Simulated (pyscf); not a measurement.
PySCF, gas phase, ωB97X-D3(BJ)/def2-SVP geometries.

For `[PH3]` + `[BH]` [singlet] → `[BH]=[PH]` + `[H][H]`, a concerted two-bond exchange (singlet surface; H–P, H–P broken, B–P, H–H formed), PBE/def2-TZVP gives ΔE‡ = 0.08 eV and ΔE = -2.78 eV (zero: the separated reactants). In which direction and how far do B3LYP-D3(BJ)/def2-TZVP, M06-2X/def2-TZVP, ωB97M-D3(BJ)/def2-TZVP move these?

B3LYP-D3(BJ): ΔE‡ = 0.64 eV, ΔE = -2.47 eV; M06-2X: ΔE‡ = 0.84 eV, ΔE = -2.53 eV; ωB97M-D3(BJ): ΔE‡ = 0.93 eV, ΔE = -2.40 eV. PBE's barrier lies under all of them, by 0.56 to 0.85 eV. Its reaction energy lies under all of them, by 0.25 to 0.38 eV. Low barriers are usual for a GGA, whose delocalisation error favours stretched bonds. On the reactant side the descent ends in an adduct with a B–P contact, 0.88 eV under the separated species and 1.75 eV under the saddle at ωB97X-D3(BJ)/def2-TZVP. What is counted as formed (B–P) is already present as a longer contact in the reactant adduct; forming that adduct is a step of its own. The same reactants have a lower exit, to H₂B–PH₂ (barrier -0.32 eV at ωB97M-D3(BJ)/def2-TZVP, against +0.93 eV here). One saddle was located; it need not be the lowest between these sides.
